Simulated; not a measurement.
Results of PBEsol (PAW) for pyrite RuS2.

Numerical settings: plane-wave cutoff 560 eV, 6×6×6 k mesh, perturbation theory, no spin polarisation, scalar-relativistic PAW data made under PBE.

Computed at the level's own relaxed cell.

Question: Predict the high-frequency dielectric constant and dielectric constant ε0 (ions relaxed).

Answer: 
- high-frequency dielectric constant: 16.6
- dielectric constant ε0 (ions relaxed): 21.0

Cost on a shared machine: around 40 core-minutes (rough).
